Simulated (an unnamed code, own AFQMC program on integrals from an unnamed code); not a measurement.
Two steps: the unnamed code writes the Fock matrix and Cholesky factors of the valence space, and afqmc projects on them the lowest state that overlaps trial and start.

```yaml
crystal:
  periodic: [false, false, false]
  atoms:
    - {symbol: C, position_ang: [0.353490, -1.603548, 1.099085]}
    - {symbol: O, position_ang: [-0.728315, -0.861344, 0.711599]}
    - {symbol: Ti, position_ang: [-1.486524, -0.362245, -1.091992]}
    - {symbol: Cl, position_ang: [-3.311480, -0.970138, -2.283752]}
    - {symbol: O, position_ang: [0.105821, 0.662764, -0.855969]}
    - {symbol: C, position_ang: [1.129513, 1.453160, -0.422528]}
    - {symbol: H, position_ang: [0.071842, -2.202064, 1.989914]}
    - {symbol: H, position_ang: [1.172704, -0.939256, 1.447999]}
    - {symbol: H, position_ang: [0.746396, -2.281638, 0.319325]}
    - {symbol: H, position_ang: [0.781051, 2.403586, 0.022091]}
    - {symbol: H, position_ang: [1.741832, 0.923607, 0.339785]}
    - {symbol: H, position_ang: [1.824367, 1.684017, -1.255057]}
basis:
  gaussian: {orbitals: def2-SVP}
magnetization: {spin_polarized: true, initial_magnetization: 3}
correlation: {method: ccsd_t, electrons: outside_noble_gas, hamiltonian_folder: ham}
```

```sh
$ dft run in.yaml --threads 1 --pin off --events-out ev --progress --plain --max-ram 24576MiB --backend cuda --devices 0, --max-vram 18GiB
```

Options of the walk:

```
--method phaseless --trial hf --walkers 500 --populations 10 --least-time 40 --time-step 0.005 --steps-per-block 20 --equilibration-blocks 160 --max-blocks 4000 --target-error 0.001800 --factor-cut 1e-05 --start spin_pure --seed 8296 --taylor-order 6
```

Times are imaginary, in 1/Eh. The walk had a cap of 147 s. With eight or more populations the least sampling time is a fifth of least-time, and the error comes from their spread.

Output of the walk:

```
orbitals 117  electrons 20 17  factors 1023 of 1371
reference energy -1536.51740164 Eh
CCSD correlation -0.88160022 Eh in 34 cycles, weight of the determinant in the CISD state 0.6848
energy of the start -1536.517773 Eh
 block  time / (1/Eh)  mean weight  energy / Eh
     1     0.100  1.0041  -1536.769092
     2     0.200  1.0061  -1536.942827
     3     0.300  1.0066  -1537.067355
     4     0.400  1.0048  -1537.160224
     5     0.500  1.0073  -1537.212927
     9     0.900  1.0021  -1537.301225
    37     3.700  1.0004  -1537.422300
    73     7.300  0.9988  -1537.403978
    85     8.500  0.9991  -1537.417493
   133    13.300  0.9996  -1537.445542
   157    15.700  1.0024  -1537.466434
   181    18.100  0.9980  -1537.461676
   229    22.900  0.9974  -1537.453112
   277    27.700  0.9992  -1537.459746
   325    32.500  1.0013  -1537.448149
   373    37.300  1.0009  -1537.456460
   421    42.100  0.9996  -1537.452631
   469    46.900  1.0005  -1537.435441
error from the spread of 10 populations
energy -1537.442657 +/- 0.001598 Eh
(rows thinned)
```

The run passed its tests (sampling time, drift between the halves within three errors, error under three times the target), which doesn't prove that it has relaxed. The second half of the sampling lies above the first by 1.7 errors of their difference, so the energy may still be moving and its error bar be too small.

Against this walk (error 43.5 meV) on the same determinant: CCSD(T) 497.9 meV higher, a separate phaseless walk with a CISD trial and standard settings 401.5 ± 48.3 meV higher. The error is statistical and leaves out the bias of the constraint. None of these is a sure reference here.

Cautions: constraint bias not in the error; no relativity below Rb; outer-core shells of the metal frozen; higher spins were not checked; raised T1 diagnostic (T1 0.041, weight of the determinant 0.68, largest double 0.02); the bias of populations of 50 walkers isn't removed.

The walk took 58 s on 1 × NVIDIA H100 80GB HBM3 with 2 threads of AMD EPYC 7R13 Processor (Zen 3) (shared host) (the card was shared). The log's last line is the phaseless energy.
